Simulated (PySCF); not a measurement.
# NH3: NMR shifts at several levels of theory, part 2 of 2

PySCF 2.14.0. Atoms count from 0. Earlier steps stand in the parts before.

### Step 8. Nuclear shieldings: LC-wPBE/def2-QZVP

The job: settings as JSON, then the geometry in Å.

```
{"job": {"kind": "nmr", "xc": "LC-wPBE", "basis": "def2-QZVP", "pop": false}, "charge": 0, "multiplicity": 1}
N      0.005567     0.002694     0.269341
H      0.924501    -0.196064    -0.106804
H     -0.630350    -0.700539    -0.086466
H     -0.289484     0.898682    -0.098925
```

Level: GIAO LC-wPBE/def2-QZVP NMR shielding, non-relativistic, gas phase.

The program printed:

```text
coarse grid: 2928 points
cycle   1  E = -56.5378948311  dE = -1.379e-01  |g| = 3.248e-01  |ddm| = 9.042e-01
cycle   2  E = -56.5483919174  dE = -1.050e-02  |g| = 2.726e-01  |ddm| = 3.685e-01
cycle   3  E = -56.5617308768  dE = -1.334e-02  |g| = 2.329e-02  |ddm| = 1.199e-01
cycle   4  E = -56.5618438830  dE = -1.130e-04  |g| = 5.230e-03  |ddm| = 1.874e-02
cycle   5  E = -56.5618566364  dE = -1.275e-05  |g| = 9.436e-04  |ddm| = 1.168e-02
cycle   6  E = -56.5618573209  dE = -6.846e-07  |g| = 1.547e-04  |ddm| = 3.821e-03
final grid: 27112 points
cycle   7  E = -56.5587361733  dE = -5.236e-05  |g| = 5.233e-03  |ddm| = 4.974e-02
cycle   8  E = -56.5587370603  dE = -8.869e-07  |g| = 4.400e-03  |ddm| = 3.924e-03
cycle   9  E = -56.5587404872  dE = -3.427e-06  |g| = 2.272e-04  |ddm| = 1.837e-03
cycle  10  E = -56.5587405081  dE = -2.084e-08  |g| = 5.156e-05  |ddm| = 1.991e-04
cycle  11  E = -56.5587405105  dE = -2.473e-09  |g| = 1.390e-05  |ddm| = 1.196e-04
cycle  12  E = -56.5587405107  dE = -2.079e-10  |g| = 2.502e-06  |ddm| = 4.822e-05
converged SCF energy = -56.5587405107

GIAO shielding tensors (ppm)
atom      isotropic    diamagn.    paramagn.     s11        s22        s33       span
  0 N      265.948     309.698     -43.750    235.306    281.261    281.278     45.972
  1 H       31.530      31.158       0.372     25.763     26.685     42.142     16.379
  2 H       31.527      31.156       0.370     25.761     26.681     42.138     16.377
  3 H       31.527      31.157       0.371     25.762     26.682     42.139     16.377
```

It took 4.5 s on 1 thread of Intel Xeon at 2.30GHz, shared host; peak memory 0.44 GiB.

In short: σ N0 265.9, H1 31.53 ppm (means over like atoms).

### Step 9. NMR shieldings: HSE06/def2-QZVP

The job: settings as JSON, then the geometry in Å.

```
{"job": {"kind": "nmr", "xc": "HSE06", "basis": "def2-QZVP", "pop": false}, "charge": 0, "multiplicity": 1}
N      0.005567     0.002694     0.269341
H      0.924501    -0.196064    -0.106804
H     -0.630350    -0.700539    -0.086466
H     -0.289484     0.898682    -0.098925
```

Method: GIAO HSE06/def2-QZVP NMR shielding, non-relativistic, gas phase.

The program printed:

```text
coarse grid: 2928 points
cycle   1  E = -56.4948475536  dE = -8.523e-02  |g| = 3.906e-01  |ddm| = 8.887e-01
cycle   2  E = -56.4564061171  dE =  3.844e-02  |g| = 5.786e-01  |ddm| = 7.541e-01
cycle   3  E = -56.5284628704  dE = -7.206e-02  |g| = 1.544e-02  |ddm| = 4.669e-01
cycle   4  E = -56.5285081370  dE = -4.527e-05  |g| = 3.997e-03  |ddm| = 1.845e-02
cycle   5  E = -56.5285111289  dE = -2.992e-06  |g| = 2.003e-04  |ddm| = 4.973e-03
final grid: 27112 points
cycle   6  E = -56.5252850208  dE = -5.180e-05  |g| = 5.572e-03  |ddm| = 5.237e-02
cycle   7  E = -56.5252803266  dE =  4.694e-06  |g| = 7.826e-03  |ddm| = 5.933e-03
cycle   8  E = -56.5252918315  dE = -1.150e-05  |g| = 2.237e-04  |ddm| = 4.232e-03
cycle   9  E = -56.5252918416  dE = -1.009e-08  |g| = 4.967e-05  |ddm| = 2.594e-04
cycle  10  E = -56.5252918421  dE = -5.046e-10  |g| = 4.576e-06  |ddm| = 7.838e-05
converged SCF energy = -56.5252918421

GIAO shielding tensors (ppm)
atom      isotropic    diamagn.    paramagn.     s11        s22        s33       span
  0 N      262.704     314.091     -51.387    230.631    278.732    278.749     48.119
  1 H       31.567      31.329       0.238     25.901     26.737     42.064     16.163
  2 H       31.564      31.331       0.233     25.899     26.733     42.060     16.161
  3 H       31.565      31.329       0.236     25.900     26.734     42.061     16.161
```

Wall time 4.2 s (1 thread of Intel Xeon at 2.30GHz, shared host); peak memory 0.44 GiB.

In short: σ N0 262.7, H1 31.57 ppm (means over like atoms).

### Step 10. NMR shieldings: revPBE/def2-QZVP

The job: settings as JSON, then the geometry in Å.

```
{"job": {"kind": "nmr", "xc": "revPBE", "basis": "def2-QZVP", "pop": false}, "charge": 0, "multiplicity": 1}
N      0.005567     0.002694     0.269341
H      0.924501    -0.196064    -0.106804
H     -0.630350    -0.700539    -0.086466
H     -0.289484     0.898682    -0.098925
```

Method: GIAO revPBE/def2-QZVP NMR shielding, non-relativistic, gas phase.

The program printed:

```text
coarse grid: 2928 points
cycle   1  E = -56.5285190623  dE = -5.948e-02  |g| = 4.706e-01  |ddm| = 8.870e-01
cycle   2  E = -56.3955150490  dE =  1.330e-01  |g| = 8.971e-01  |ddm| = 1.240e+00
cycle   3  E = -56.5775058539  dE = -1.820e-01  |g| = 1.751e-02  |ddm| = 8.998e-01
cycle   4  E = -56.5775624230  dE = -5.657e-05  |g| = 5.729e-03  |ddm| = 1.925e-02
cycle   5  E = -56.5775689108  dE = -6.488e-06  |g| = 5.380e-04  |ddm| = 9.505e-03
final grid: 27112 points
cycle   6  E = -56.5725744614  dE = -8.108e-05  |g| = 8.794e-03  |ddm| = 6.789e-02
cycle   7  E = -56.5725407589  dE =  3.370e-05  |g| = 1.546e-02  |ddm| = 1.127e-02
cycle   8  E = -56.5725888639  dE = -4.810e-05  |g| = 5.802e-04  |ddm| = 8.951e-03
cycle   9  E = -56.5725889322  dE = -6.836e-08  |g| = 1.177e-04  |ddm| = 9.363e-04
cycle  10  E = -56.5725889351  dE = -2.874e-09  |g| = 9.676e-06  |ddm| = 2.045e-04
cycle  11  E = -56.5725889351  dE = -2.250e-11  |g| = 8.046e-07  |ddm| = 8.145e-06
converged SCF energy = -56.5725889351

GIAO shielding tensors (ppm)
atom      isotropic    diamagn.    paramagn.     s11        s22        s33       span
  0 N      261.550     314.176     -52.626    227.298    278.668    278.684     51.386
  1 H       31.810      31.609       0.201     26.297     27.141     41.991     15.695
  2 H       31.807      31.610       0.196     26.295     27.138     41.987     15.692
  3 H       31.807      31.609       0.199     26.296     27.139     41.988     15.693
```

Run time: 2.6 s. Hardware: 1 thread of Intel Xeon at 2.30GHz, shared host; peak memory 0.44 GiB.

This run: σ N0 261.6, H1 31.81 ppm (means over like atoms).

### Step 11. NMR shieldings: OLYP/def2-QZVP

The job: settings as JSON, then the geometry in Å.

```
{"job": {"kind": "nmr", "xc": "OLYP", "basis": "def2-QZVP", "pop": false}, "charge": 0, "multiplicity": 1}
N      0.005567     0.002694     0.269341
H      0.924501    -0.196064    -0.106804
H     -0.630350    -0.700539    -0.086466
H     -0.289484     0.898682    -0.098925
```

Level: GIAO OLYP/def2-QZVP NMR shielding, non-relativistic, gas phase.

The program printed:

```text
coarse grid: 2928 points
cycle   1  E = -56.5254575677  dE = -6.145e-02  |g| = 4.715e-01  |ddm| = 8.892e-01
cycle   2  E = -56.3807945976  dE =  1.447e-01  |g| = 9.138e-01  |ddm| = 1.362e+00
cycle   3  E = -56.5751889440  dE = -1.944e-01  |g| = 1.767e-02  |ddm| = 9.824e-01
cycle   4  E = -56.5752430336  dE = -5.409e-05  |g| = 5.694e-03  |ddm| = 3.933e-02
cycle   5  E = -56.5752493475  dE = -6.314e-06  |g| = 9.080e-04  |ddm| = 9.243e-03
final grid: 27112 points
cycle   6  E = -56.5687128162  dE = -1.045e-04  |g| = 6.300e-03  |ddm| = 6.991e-02
cycle   7  E = -56.5686968066  dE =  1.601e-05  |g| = 1.068e-02  |ddm| = 7.614e-03
cycle   8  E = -56.5687203604  dE = -2.355e-05  |g| = 6.540e-04  |ddm| = 6.433e-03
cycle   9  E = -56.5687204475  dE = -8.712e-08  |g| = 1.055e-04  |ddm| = 1.071e-03
cycle  10  E = -56.5687204498  dE = -2.360e-09  |g| = 5.992e-06  |ddm| = 2.058e-04
cycle  11  E = -56.5687204499  dE = -1.134e-11  |g| = 8.085e-07  |ddm| = 1.751e-05
converged SCF energy = -56.5687204499

GIAO shielding tensors (ppm)
atom      isotropic    diamagn.    paramagn.     s11        s22        s33       span
  0 N      262.841     311.352     -48.511    228.310    280.098    280.114     51.805
  1 H       31.767      31.525       0.242     26.238     27.066     41.998     15.760
  2 H       31.764      31.526       0.238     26.236     27.063     41.994     15.757
  3 H       31.765      31.525       0.240     26.237     27.063     41.995     15.758
```

Run time: 2.8 s. Hardware: 1 thread of Intel Xeon at 2.30GHz, shared host; peak memory 0.44 GiB.

This run: σ N0 262.8, H1 31.77 ppm (means over like atoms).

### Step 12. Nuclear shieldings: HCTH407/def2-QZVP

The job: settings as JSON, then the geometry in Å.

```
{"job": {"kind": "nmr", "xc": "HCTH407", "basis": "def2-QZVP", "pop": false}, "charge": 0, "multiplicity": 1}
N      0.005567     0.002694     0.269341
H      0.924501    -0.196064    -0.106804
H     -0.630350    -0.700539    -0.086466
H     -0.289484     0.898682    -0.098925
```

Method: GIAO HCTH407/def2-QZVP NMR shielding, non-relativistic, gas phase.

The program printed:

```text
coarse grid: 2928 points
cycle   1  E = -56.5466548043  dE = -6.089e-02  |g| = 4.882e-01  |ddm| = 9.013e-01
cycle   2  E = -56.4030369237  dE =  1.436e-01  |g| = 9.226e-01  |ddm| = 1.254e+00
cycle   3  E = -56.5996737778  dE = -1.966e-01  |g| = 1.846e-02  |ddm| = 9.051e-01
cycle   4  E = -56.5997422154  dE = -6.844e-05  |g| = 5.581e-03  |ddm| = 2.599e-02
cycle   5  E = -56.5997482638  dE = -6.048e-06  |g| = 8.967e-04  |ddm| = 8.894e-03
final grid: 27112 points
cycle   6  E = -56.5942393780  dE = -1.119e-04  |g| = 2.618e-03  |ddm| = 6.651e-02
cycle   7  E = -56.5942385777  dE =  8.003e-07  |g| = 2.952e-03  |ddm| = 2.241e-03
cycle   8  E = -56.5942401804  dE = -1.603e-06  |g| = 9.155e-04  |ddm| = 1.842e-03
cycle   9  E = -56.5942403528  dE = -1.724e-07  |g| = 1.233e-04  |ddm| = 8.999e-04
cycle  10  E = -56.5942403560  dE = -3.192e-09  |g| = 5.143e-06  |ddm| = 2.242e-04
cycle  11  E = -56.5942403560  dE = -7.276e-12  |g| = 1.011e-06  |ddm| = 2.030e-05
converged SCF energy = -56.5942403560

GIAO shielding tensors (ppm)
atom      isotropic    diamagn.    paramagn.     s11        s22        s33       span
  0 N      262.028     307.727     -45.699    228.393    278.839    278.854     50.461
  1 H       31.660      31.551       0.109     26.121     26.950     41.909     15.789
  2 H       31.657      31.552       0.105     26.119     26.947     41.905     15.786
  3 H       31.658      31.551       0.107     26.120     26.948     41.906     15.786
```

Run time: 3.4 s. Hardware: 1 thread of Intel Xeon at 2.30GHz, shared host; peak memory 0.44 GiB.

This run: σ N0 262.0, H1 31.66 ppm (means over like atoms).

### Step 13. Shielding tensors: wB97X/def2-QZVP

The job: settings as JSON, then the geometry in Å.

```
{"job": {"kind": "nmr", "xc": "wB97X", "basis": "def2-QZVP", "pop": false}, "charge": 0, "multiplicity": 1}
N      0.005567     0.002694     0.269341
H      0.924501    -0.196064    -0.106804
H     -0.630350    -0.700539    -0.086466
H     -0.289484     0.898682    -0.098925
```

Level: GIAO wB97X/def2-QZVP NMR shielding, non-relativistic, gas phase.

The program printed:

```text
coarse grid: 2928 points
cycle   1  E = -56.5493881376  dE = -1.334e-01  |g| = 3.189e-01  |ddm| = 9.294e-01
cycle   2  E = -56.5590531406  dE = -9.665e-03  |g| = 2.782e-01  |ddm| = 3.533e-01
cycle   3  E = -56.5732990647  dE = -1.425e-02  |g| = 2.152e-02  |ddm| = 1.326e-01
cycle   4  E = -56.5734073725  dE = -1.083e-04  |g| = 5.674e-03  |ddm| = 1.764e-02
cycle   5  E = -56.5734221974  dE = -1.482e-05  |g| = 9.985e-04  |ddm| = 1.054e-02
cycle   6  E = -56.5734230014  dE = -8.039e-07  |g| = 1.826e-04  |ddm| = 3.448e-03
final grid: 27112 points
cycle   7  E = -56.5718094351  dE = -7.467e-05  |g| = 4.493e-03  |ddm| = 5.740e-02
cycle   8  E = -56.5718102925  dE = -8.574e-07  |g| = 3.733e-03  |ddm| = 3.764e-03
cycle   9  E = -56.5718127662  dE = -2.474e-06  |g| = 2.866e-04  |ddm| = 1.818e-03
cycle  10  E = -56.5718127949  dE = -2.867e-08  |g| = 4.934e-05  |ddm| = 3.813e-04
cycle  11  E = -56.5718127976  dE = -2.740e-09  |g| = 1.449e-05  |ddm| = 1.356e-04
cycle  12  E = -56.5718127979  dE = -2.252e-10  |g| = 2.859e-06  |ddm| = 3.267e-05
converged SCF energy = -56.5718127979

GIAO shielding tensors (ppm)
atom      isotropic    diamagn.    paramagn.     s11        s22        s33       span
  0 N      264.099     312.195     -48.097    233.465    279.409    279.422     45.957
  1 H       31.552      31.250       0.301     25.852     26.731     42.072     16.221
  2 H       31.549      31.254       0.295     25.850     26.728     42.068     16.218
  3 H       31.550      31.250       0.299     25.851     26.729     42.069     16.219
```

Run time: 2.7 s. Hardware: 1 thread of Intel Xeon at 2.30GHz, shared host; peak memory 0.44 GiB.

In short: σ N0 264.1, H1 31.55 ppm (means over like atoms).

### Step 14. Run by run: NMR shifts

Isotropic shieldings (ppm), means over like atoms, with basis size and wall time:

| run | H1 | N0 | functions | time |
| --- | --- | --- | --- | --- |
| mPW1PW91/def2-QZVP | 31.60 | 262.2 | 147 | 2 s |
| WP04/def2-QZVP | 31.72 | 249.0 | 147 | 2.4 s |
| B97-2/def2-QZVP | 31.65 | 261.4 | 147 | 1.9 s |
| BHandHLYP/def2-QZVP | 31.51 | 261.1 | 147 | 2.3 s |
| CAM-B3LYP/def2-QZVP | 31.52 | 263.2 | 147 | 3.2 s |
| wB97X-D/def2-QZVP | 31.58 | 262.0 | 147 | 3.5 s |
| LC-wPBE/def2-QZVP | 31.53 | 265.9 | 147 | 4.5 s |
| HSE06/def2-QZVP | 31.57 | 262.7 | 147 | 4.2 s |
| revPBE/def2-QZVP | 31.81 | 261.6 | 147 | 2.6 s |
| OLYP/def2-QZVP | 31.77 | 262.8 | 147 | 2.8 s |
| HCTH407/def2-QZVP | 31.66 | 262.0 | 147 | 3.4 s |
| wB97X/def2-QZVP | 31.55 | 264.1 | 147 | 2.7 s |

### Step 15. Outcome

The summary covers parts 1 to 2.

| quantity | value |
| --- | --- |
| shieldings of H, N (mPW1PW91/def2-QZVP, a mean where the table joins atoms) | H1 31.6, N0 262.2 ppm |
| range of the shielding of N0 | 249.0 to 265.9 ppm |

In words: Single values in the summary come from the first run of each kind that ended normally (mPW1PW91/def2-QZVP), which need not be the best level. At mPW1PW91/def2-QZVP: The widest tensor belongs to N0: span 48 ppm, with a paramagnetic part of -53 ppm. Across the 12 runs the shielding of N0 moves most, between 249.0 (WP04/def2-QZVP) and 265.9 ppm (LC-wPBE/def2-QZVP).
